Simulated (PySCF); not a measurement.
**C5H7F: core binding energies at several levels of theory**

Aim: compute the core binding energies of C5H7F (`CC1=C[C@@H]1CF`) at several levels, and see how far they spread and what each costs.

Programs: PySCF 2.14.0, with density-fitted response routines of our own. Each step states its level of theory. These are calculated values for one molecule in the gas phase, unless marked as measured. Atoms are numbered from 0 throughout.

## (1) The starting structure

13 atoms, charge 0, multiplicity 1; geometry from: GFN2-xTB. The atoms were then displaced at random by about 0.01 Å, so the start is not that level's minimum.

Bonds of the start (Å): C0–C1 1.50, C1–C2 1.31, C2–C3 1.48, C3–C4 1.54, C4–F5 1.37, C3–C1 1.47, C0–H6 1.07, C0–H7 1.09, C0–H8 1.10, C2–H9 1.06, C3–H10 1.08, C4–H11 1.08, C4–H12 1.10.

## (2) Optimising the geometry at PBE0-D3(BJ)/def2-SVP

The job: settings as JSON, then the geometry in Å.

```
{"job": {"xc": "PBE0", "basis": "def2-SVP", "d3": "d3bj", "grid": 1, "shake": 0.01, "kind": "geom"}, "charge": 0, "multiplicity": 1}
C      1.980750    -0.184190     0.219710
C      0.663280     0.474230    -0.039490
C     -0.186720     1.470900    -0.001160
C     -0.660970     0.215060    -0.623920
C     -1.681980    -0.660140     0.116400
F     -1.400510    -1.988780    -0.068210
H      1.826310    -1.047840     0.832710
H      2.417400    -0.475980    -0.732430
H      2.639970     0.531340     0.736500
H     -0.420450     2.471390     0.264960
H     -0.817320     0.151890    -1.691650
H     -2.699650    -0.506370    -0.220980
H     -1.654300    -0.468390     1.197250
```

Started as:

```sh
$ OMP_NUM_THREADS=1 python probes_run.py task.json out
```

The driver reads the jobs from task.json and runs them one after another.

The log of the run:

```text
step   0  E = -293.95060285  max force = 0.036181
step   1  E = -293.95478902  max force = 0.006647
step   2  E = -293.95529838  max force = 0.003213
step   3  E = -293.95537314  max force = 0.002791
step   4  E = -293.95542815  max force = 0.002165
step   5  E = -293.95547412  max force = 0.001506
step   6  E = -293.95550535  max force = 0.001361
step   7  E = -293.95552504  max force = 0.000659
step   8  E = -293.95553452  max force = 0.000647
step   9  E = -293.95554112  max force = 0.000767
step  10  E = -293.95554616  max force = 0.000724
step  11  E = -293.95554853  max force = 0.000523
step  12  E = -293.95554940  max force = 0.000156
optimisation converged
```

Wall time 66 s (1 thread of Arm Neoverse V1, shared host); peak memory 0.5 GiB.

Along the way:

| step | energy from step 0 (eV) | largest force component (eV/Å) |
| --- | --- | --- |
| 0 | 0.0000 | 1.8605 |
| 1 | -0.1139 | 0.3418 |
| 2 | -0.1278 | 0.1652 |
| 3 | -0.1298 | 0.1435 |
| 4 | -0.1313 | 0.1113 |
| 5 | -0.1326 | 0.0774 |
| 6 | -0.1334 | 0.0700 |
| 7 | -0.1339 | 0.0339 |
| 8 | -0.1342 | 0.0333 |
| 9 | -0.1344 | 0.0394 |
| 10 | -0.1345 | 0.0372 |
| 11 | -0.1346 | 0.0269 |
| 12 | -0.1346 | 0.0080 |

Close pairs (by a distance rule), those that changed most:

| bond | before (Å) | after (Å) | change (Å) |
| --- | --- | --- | --- |
| C3–C4 | 1.535 | 1.502 | -0.033 |
| C1–C3 | 1.470 | 1.502 | +0.031 |
| C0–H6 | 1.070 | 1.101 | +0.031 |
| C0–C1 | 1.495 | 1.469 | -0.027 |
| C2–H9 | 1.061 | 1.087 | +0.026 |
| C3–H10 | 1.081 | 1.105 | +0.024 |
| C2–C3 | 1.480 | 1.502 | +0.022 |
| C4–H11 | 1.083 | 1.105 | +0.022 |

The final coordinates are the input of the step that follows.

| at the end point | value |
| --- | --- |
| point group (found at 0.08 Å tolerance) | C1 |
| rotational constants (GHz, main isotopes) | 5.921, 2.555, 1.924 |
| dipole moment (D) | 1.90 |

## (3) X-ray photoelectron lines: SCAN, X2C

The job: settings as JSON, then the geometry in Å.

```
{"job": {"kind": "xps"}, "charge": 0, "multiplicity": 1}
C      1.992385     0.091760    -0.170098
C      0.629835     0.639319    -0.138761
C     -0.243363     1.559078     0.139765
C     -0.783127     0.337277    -0.547550
C     -1.584377    -0.693713     0.195407
F     -1.216738    -1.964485    -0.196969
H      2.012186    -0.903745     0.300322
H      2.318074    -0.048282    -1.213932
H      2.711540     0.748072     0.339969
H     -0.493079     2.541470     0.531904
H     -1.041412     0.390924    -1.620370
H     -2.666293    -0.580763     0.003123
H     -1.408741    -0.598967     1.281870
```

Method: delta-SCF UKS SCAN, pcX-2 on the ionised atom, pcseg-1 elsewhere, spin-free X2C.

The log of the run:

```text
ground state, core basis on atom 0 (C), 150 functions
  cycle   1  E = -294.41959965  |g| = 5.36e-01
  cycle   2  E = -294.37310895  |g| = 7.48e-01
  cycle   3  E = -294.47982650  |g| = 1.17e-01
  cycle   4  E = -294.48211969  |g| = 5.13e-02
  cycle   5  E = -294.48265480  |g| = 2.37e-02
  cycle   6  E = -294.48279355  |g| = 5.23e-03
  cycle   7  E = -294.48279942  |g| = 1.17e-03
  cycle   8  E = -294.48280030  |g| = 4.50e-04
  E(ground) = -294.48892318 Eh
hole in C 1s of atom 0
  cycle   1  E = -283.22022833  |g| = 1.50e+00
  cycle   2  E = -282.34566680  |g| = 1.92e+00
  cycle   3  E = -283.58423895  |g| = 6.08e-01
  cycle   4  E = -283.66991328  |g| = 4.52e-01
  cycle   5  E = -283.77573645  |g| = 6.98e-02
  cycle   6  E = -283.77730262  |g| = 3.31e-02
  cycle   7  E = -283.77782964  |g| = 6.62e-03
  cycle   8  E = -283.77785909  |g| = 4.04e-03
  cycle   9  E = -283.77787489  |g| = 2.07e-03
  cycle  10  E = -283.77789060  |g| = 1.77e-03
  cycle  11  E = -283.77790312  |g| = 1.63e-03
  cycle  12  E = -283.77791738  |g| = 1.52e-03
  cycle  13  E = -283.77795392  |g| = 1.31e-03
  cycle  14  E = -283.77797708  |g| = 1.14e-03
  cycle  15  E = -283.77797507  |g| = 7.18e-04
  cycle  16  E = -283.77798146  |g| = 8.35e-04
  cycle  17  E = -283.77798294  |g| = 2.23e-04
  E(ion) = -283.78324310 Eh   <S^2> = 0.7820   hole on atom = 1.000   binding energy = 291.316 eV
ground state, core basis on atom 1 (C), 150 functions
  cycle   1  E = -294.48623418  |g| = 5.96e-02
  cycle   2  E = -294.48613905  |g| = 2.93e-02
  cycle   3  E = -294.48607816  |g| = 3.30e-02
  cycle   4  E = -294.48632129  |g| = 1.03e-02
  cycle   5  E = -294.48634949  |g| = 4.47e-04
  cycle   6  E = -294.48635078  |g| = 1.89e-04
  E(ground) = -294.49336168 Eh
hole in C 1s of atom 1
  cycle   1  E = -283.21498140  |g| = 1.52e+00
  cycle   2  E = -281.73124755  |g| = 2.26e+00
  cycle   3  E = -283.66870159  |g| = 5.45e-01
  cycle   4  E = -283.76193341  |g| = 3.17e-01
  cycle   5  E = -283.78885620  |g| = 1.36e-01
  cycle   6  E = -283.79582922  |g| = 3.84e-02
  cycle   7  E = -283.79666584  |g| = 1.44e-02
  cycle   8  E = -283.79690780  |g| = 1.05e-02
  cycle   9  E = -283.79706284  |g| = 6.42e-03
  cycle  10  E = -283.79723588  |g| = 6.01e-03
  cycle  11  E = -283.79730319  |g| = 3.22e-03
  cycle  12  E = -283.79732085  |g| = 1.55e-03
  cycle  13  E = -283.79732770  |g| = 5.70e-04
  cycle  14  E = -283.79732742  |g| = 2.49e-04
  E(ion) = -283.80310346 Eh   <S^2> = 0.8613   hole on atom = 1.000   binding energy = 290.897 eV
ground state, core basis on atom 2 (C), 150 functions
  cycle   1  E = -294.48533802  |g| = 6.18e-02
  cycle   2  E = -294.48459193  |g| = 6.06e-02
  cycle   3  E = -294.48501452  |g| = 4.43e-02
  cycle   4  E = -294.48551798  |g| = 5.11e-03
  cycle   5  E = -294.48552338  |g| = 5.90e-04
  cycle   6  E = -294.48552325  |g| = 1.95e-04
  E(ground) = -294.49234395 Eh
hole in C 1s of atom 2
  cycle   1  E = -283.22668958  |g| = 1.51e+00
  cycle   2  E = -282.11835708  |g| = 2.05e+00
  cycle   3  E = -283.69657131  |g| = 5.00e-01
  cycle   4  E = -283.78108767  |g| = 2.74e-01
  cycle   5  E = -283.80739624  |g| = 8.97e-02
  cycle   6  E = -283.81026353  |g| = 2.74e-02
  cycle   7  E = -283.81060427  |g| = 8.36e-03
  cycle   8  E = -283.81066374  |g| = 4.10e-03
  cycle   9  E = -283.81068036  |g| = 2.53e-03
  cycle  10  E = -283.81069105  |g| = 1.29e-03
  cycle  11  E = -283.81069280  |g| = 6.60e-04
  cycle  12  E = -283.81069295  |g| = 2.73e-04
  E(ion) = -283.81652900 Eh   <S^2> = 0.7933   hole on atom = 1.000   binding energy = 290.504 eV
ground state, core basis on atom 3 (C), 150 functions
  cycle   1  E = -294.48529962  |g| = 5.92e-02
  cycle   2  E = -294.48504510  |g| = 3.71e-02
  cycle   3  E = -294.48488895  |g| = 4.42e-02
  cycle   4  E = -294.48539292  |g| = 7.48e-03
  cycle   5  E = -294.48540797  |g| = 8.94e-04
  cycle   6  E = -294.48540747  |g| = 1.99e-04
  E(ground) = -294.49156875 Eh
hole in C 1s of atom 3
  cycle   1  E = -283.22436329  |g| = 1.52e+00
  cycle   2  E = -282.25701573  |g| = 2.04e+00
  cycle   3  E = -283.72904291  |g| = 4.10e-01
  cycle   4  E = -283.77769618  |g| = 2.32e-01
  cycle   5  E = -283.79484418  |g| = 7.15e-02
  cycle   6  E = -283.79646152  |g| = 1.88e-02
  cycle   7  E = -283.79663664  |g| = 6.79e-03
  cycle   8  E = -283.79666746  |g| = 3.20e-03
  cycle   9  E = -283.79667337  |g| = 2.75e-03
  cycle  10  E = -283.79667819  |g| = 1.35e-03
  cycle  11  E = -283.79667978  |g| = 4.34e-04
  E(ion) = -283.80142551 Eh   <S^2> = 0.7734   hole on atom = 1.000   binding energy = 290.894 eV
ground state, core basis on atom 4 (C), 150 functions
  cycle   1  E = -294.48701845  |g| = 5.85e-02
  cycle   2  E = -294.48697320  |g| = 2.52e-02
  cycle   3  E = -294.48695996  |g| = 2.70e-02
  cycle   4  E = -294.48709347  |g| = 4.84e-03
  cycle   5  E = -294.48709886  |g| = 1.17e-03
  cycle   6  E = -294.48709845  |g| = 4.14e-04
  E(ground) = -294.49298593 Eh
hole in C 1s of atom 4
  cycle   1  E = -283.18188668  |g| = 1.50e+00
  cycle   2  E = -280.33213025  |g| = 2.55e+00
  cycle   3  E = -283.35690806  |g| = 9.19e-01
  cycle   4  E = -283.65880585  |g| = 4.53e-01
  cycle   5  E = -283.72494331  |g| = 1.51e-01
  cycle   6  E = -283.73033072  |g| = 7.54e-02
  cycle   7  E = -283.73291449  |g| = 2.67e-02
  cycle   8  E = -283.73323770  |g| = 1.06e-02
  cycle   9  E = -283.73330151  |g| = 3.37e-03
  cycle  10  E = -283.73330784  |g| = 1.66e-03
  cycle  11  E = -283.73330956  |g| = 6.68e-04
  cycle  12  E = -283.73331091  |g| = 2.97e-04
  E(ion) = -283.73944710 Eh   <S^2> = 0.7719   hole on atom = 1.000   binding energy = 292.619 eV
ground state, core basis on atom 5 (F), 150 functions
  cycle   1  E = -294.52948306  |g| = 1.16e-01
  cycle   2  E = -294.52924829  |g| = 5.18e-02
  cycle   3  E = -294.52911838  |g| = 6.07e-02
  cycle   4  E = -294.52962014  |g| = 6.12e-03
  cycle   5  E = -294.52962980  |g| = 1.51e-03
  cycle   6  E = -294.52963125  |g| = 2.18e-04
  E(ground) = -294.53749819 Eh
hole in F 1s of atom 5
  cycle   1  E = -268.20460349  |g| = 2.58e+00
  cycle   2  E = -267.42157520  |g| = 2.42e+00
  cycle   3  E = -268.78721775  |g| = 7.63e-01
  cycle   4  E = -269.02055825  |g| = 3.77e-01
  cycle   5  E = -269.08678218  |g| = 1.25e-01
  cycle   6  E = -269.09111355  |g| = 8.68e-02
  cycle   7  E = -269.09502182  |g| = 1.04e-02
  cycle   8  E = -269.09506435  |g| = 4.33e-03
  cycle   9  E = -269.09507464  |g| = 1.17e-03
  cycle  10  E = -269.09507451  |g| = 5.09e-04
  cycle  11  E = -269.09507415  |g| = 1.52e-04
  E(ion) = -269.10927482 Eh   <S^2> = 0.7574   hole on atom = 1.000   binding energy = 691.937 eV
```

Wall time 49 s (1 thread of Arm Neoverse V1, shared host); peak memory 0.53 GiB.

Binding energies by hole, beside the orbital energy of the ground state; the difference holds orbital relaxation and, for a density functional, its self-interaction error:

| hole | stands for | environment | ΔSCF (eV) | −ε (eV) | ⟨S²⟩ |
| --- | --- | --- | --- | --- | --- |
| C1s on C0 | C0 | allylic methyl carbon | 291.32 | 274.1 | 0.782 |
| C1s on C1 | C1 | fully substituted alkene carbon | 290.90 (doubtful) | 274.4 | 0.861 |
| C1s on C2 | C2 | alkene CH | 290.50 | 274.0 | 0.793 |
| C1s on C3 | C3 | three-membered-ring carbon | 290.89 | 274.1 | 0.773 |
| C1s on C4 | C4 | sp3 CH2 bonded to F | 292.62 | 275.3 | 0.772 |
| F1s on F5 | F5 | fluorine on an sp3 carbon | 691.94 | 665.9 | 0.757 |

Doubtful: the ion did not converge, its hole moved, or its ⟨S²⟩ is well above 0.75.

## (4) Core-electron binding energies: B3LYP, X2C

Same as in step 3 but for these lines:

```diff
@@ -1,2 +1,2 @@
-{"job": {"kind": "xps"}, "charge": 0, "multiplicity": 1}
+{"job": {"kind": "xps", "xc": "B3LYP"}, "charge": 0, "multiplicity": 1}
 C      1.992385     0.091760    -0.170098
```

Level: delta-SCF UKS B3LYP, pcX-2 on the ionised atom, pcseg-1 elsewhere, spin-free X2C.

The log of the run:

```text
ground state, core basis on atom 0 (C), 150 functions
  cycle   1  E = -294.56848054  |g| = 4.89e-01
  cycle   2  E = -294.54217869  |g| = 6.51e-01
  cycle   3  E = -294.61696960  |g| = 7.73e-02
  cycle   4  E = -294.61789214  |g| = 3.68e-02
  cycle   5  E = -294.61817445  |g| = 1.34e-02
  cycle   6  E = -294.61821660  |g| = 3.75e-03
  cycle   7  E = -294.61821906  |g| = 5.98e-04
  cycle   8  E = -294.61821887  |g| = 1.46e-04
  E(ground) = -294.61819313 Eh
hole in C 1s of atom 0
  cycle   1  E = -283.35990166  |g| = 1.51e+00
  cycle   2  E = -282.74344322  |g| = 1.79e+00
  cycle   3  E = -283.80434874  |g| = 4.63e-01
  cycle   4  E = -283.84690243  |g| = 3.54e-01
  cycle   5  E = -283.90834621  |g| = 3.89e-02
  cycle   6  E = -283.90890162  |g| = 1.78e-02
  cycle   7  E = -283.90905990  |g| = 2.59e-03
  cycle   8  E = -283.90906356  |g| = 1.60e-03
  cycle   9  E = -283.90906557  |g| = 5.15e-04
  cycle  10  E = -283.90906564  |g| = 3.58e-04
  E(ion) = -283.90903141 Eh   <S^2> = 0.7596   hole on atom = 1.000   binding energy = 291.411 eV
ground state, core basis on atom 1 (C), 150 functions
  cycle   1  E = -294.62155862  |g| = 4.46e-02
  cycle   2  E = -294.62142578  |g| = 3.01e-02
  cycle   3  E = -294.62148817  |g| = 2.53e-02
  cycle   4  E = -294.62163590  |g| = 5.16e-03
  cycle   5  E = -294.62164257  |g| = 3.13e-04
  E(ground) = -294.62162048 Eh
hole in C 1s of atom 1
  cycle   1  E = -283.35482443  |g| = 1.53e+00
  cycle   2  E = -282.41720840  |g| = 2.03e+00
  cycle   3  E = -283.83462588  |g| = 4.52e-01
  cycle   4  E = -283.89295918  |g| = 2.55e-01
  cycle   5  E = -283.92387140  |g| = 5.77e-02
  cycle   6  E = -283.92542723  |g| = 1.54e-02
  cycle   7  E = -283.92555731  |g| = 5.13e-03
  cycle   8  E = -283.92560664  |g| = 3.23e-03
  cycle   9  E = -283.92563363  |g| = 1.93e-03
  cycle  10  E = -283.92564581  |g| = 1.07e-03
  cycle  11  E = -283.92564643  |g| = 4.35e-04
  E(ion) = -283.92565882 Eh   <S^2> = 0.7829   hole on atom = 1.000   binding energy = 291.052 eV
ground state, core basis on atom 2 (C), 150 functions
  cycle   1  E = -294.62084744  |g| = 4.57e-02
  cycle   2  E = -294.62054433  |g| = 4.10e-02
  cycle   3  E = -294.62078019  |g| = 2.65e-02
  cycle   4  E = -294.62095244  |g| = 2.39e-03
  cycle   5  E = -294.62095448  |g| = 2.86e-04
  E(ground) = -294.62088946 Eh
hole in C 1s of atom 2
  cycle   1  E = -283.36438205  |g| = 1.52e+00
  cycle   2  E = -282.52486089  |g| = 1.95e+00
  cycle   3  E = -283.87014655  |g| = 3.91e-01
  cycle   4  E = -283.92130808  |g| = 1.97e-01
  cycle   5  E = -283.93814564  |g| = 4.39e-02
  cycle   6  E = -283.93904042  |g| = 1.44e-02
  cycle   7  E = -283.93914734  |g| = 3.38e-03
  cycle   8  E = -283.93916779  |g| = 2.02e-03
  cycle   9  E = -283.93917413  |g| = 1.23e-03
  cycle  10  E = -283.93917620  |g| = 5.98e-04
  cycle  11  E = -283.93917604  |g| = 2.19e-04
  E(ion) = -283.93910178 Eh   <S^2> = 0.7715   hole on atom = 1.000   binding energy = 290.666 eV
ground state, core basis on atom 3 (C), 150 functions
  cycle   1  E = -294.62016171  |g| = 4.32e-02
  cycle   2  E = -294.62011084  |g| = 2.16e-02
  cycle   3  E = -294.62013714  |g| = 1.86e-02
  cycle   4  E = -294.62021730  |g| = 3.77e-03
  cycle   5  E = -294.62022045  |g| = 4.53e-04
  E(ground) = -294.62008960 Eh
hole in C 1s of atom 3
  cycle   1  E = -283.36192760  |g| = 1.52e+00
  cycle   2  E = -282.60265368  |g| = 1.94e+00
  cycle   3  E = -283.88350062  |g| = 3.25e-01
  cycle   4  E = -283.91741222  |g| = 1.54e-01
  cycle   5  E = -283.92550833  |g| = 4.15e-02
  cycle   6  E = -283.92607947  |g| = 1.02e-02
  cycle   7  E = -283.92613228  |g| = 2.09e-03
  cycle   8  E = -283.92613536  |g| = 1.36e-03
  cycle   9  E = -283.92613689  |g| = 8.65e-04
  cycle  10  E = -283.92613681  |g| = 2.80e-04
  E(ion) = -283.92601980 Eh   <S^2> = 0.7611   hole on atom = 1.000   binding energy = 291.000 eV
ground state, core basis on atom 4 (C), 150 functions
  cycle   1  E = -294.62227659  |g| = 4.68e-02
  cycle   2  E = -294.62219175  |g| = 3.33e-02
  cycle   3  E = -294.62234019  |g| = 1.76e-02
  cycle   4  E = -294.62239139  |g| = 3.42e-03
  cycle   5  E = -294.62239421  |g| = 5.48e-04
  cycle   6  E = -294.62239327  |g| = 2.09e-04
  E(ground) = -294.62204564 Eh
hole in C 1s of atom 4
  cycle   1  E = -283.31996536  |g| = 1.51e+00
  cycle   2  E = -281.54512198  |g| = 2.33e+00
  cycle   3  E = -283.71295198  |g| = 5.67e-01
  cycle   4  E = -283.82394820  |g| = 3.31e-01
  cycle   5  E = -283.86185191  |g| = 9.16e-02
  cycle   6  E = -283.86425368  |g| = 3.71e-02
  cycle   7  E = -283.86488336  |g| = 1.07e-02
  cycle   8  E = -283.86493586  |g| = 4.33e-03
  cycle   9  E = -283.86494834  |g| = 1.50e-03
  cycle  10  E = -283.86494994  |g| = 9.24e-04
  cycle  11  E = -283.86495037  |g| = 2.23e-04
  E(ion) = -283.86457165 Eh   <S^2> = 0.7612   hole on atom = 1.000   binding energy = 292.726 eV
ground state, core basis on atom 5 (F), 150 functions
  cycle   1  E = -294.67062616  |g| = 8.22e-02
  cycle   2  E = -294.67044167  |g| = 4.73e-02
  cycle   3  E = -294.67053980  |g| = 3.93e-02
  cycle   4  E = -294.67075764  |g| = 2.43e-03
  cycle   5  E = -294.67075816  |g| = 8.39e-04
  cycle   6  E = -294.67075749  |g| = 9.24e-05
  E(ground) = -294.67043987 Eh
hole in F 1s of atom 5
  cycle   1  E = -268.35559963  |g| = 2.60e+00
  cycle   2  E = -268.13276745  |g| = 2.23e+00
  cycle   3  E = -269.15945035  |g| = 4.65e-01
  cycle   4  E = -269.20341230  |g| = 3.09e-01
  cycle   5  E = -269.25143543  |g| = 6.54e-02
  cycle   6  E = -269.25285361  |g| = 3.82e-02
  cycle   7  E = -269.25357774  |g| = 3.12e-03
  cycle   8  E = -269.25358159  |g| = 1.39e-03
  cycle   9  E = -269.25358317  |g| = 2.92e-04
  E(ion) = -269.25313167 Eh   <S^2> = 0.7550   hole on atom = 1.000   binding energy = 691.640 eV
```

Run time: 50 s. Hardware: 1 thread of Arm Neoverse V1, shared host; peak memory 0.59 GiB.

Binding energies by hole, beside the orbital energy of the ground state; the difference holds orbital relaxation and, for a density functional, its self-interaction error:

| hole | stands for | environment | ΔSCF (eV) | −ε (eV) | ⟨S²⟩ |
| --- | --- | --- | --- | --- | --- |
| C1s on C0 | C0 | allylic methyl carbon | 291.41 | 277.4 | 0.760 |
| C1s on C1 | C1 | fully substituted alkene carbon | 291.05 | 277.7 | 0.783 |
| C1s on C2 | C2 | alkene CH | 290.67 | 277.4 | 0.771 |
| C1s on C3 | C3 | three-membered-ring carbon | 291.00 | 277.4 | 0.761 |
| C1s on C4 | C4 | sp3 CH2 bonded to F | 292.73 | 278.7 | 0.761 |
| F1s on F5 | F5 | fluorine on an sp3 carbon | 691.64 | 671.4 | 0.755 |

[end of part 1 of 4]
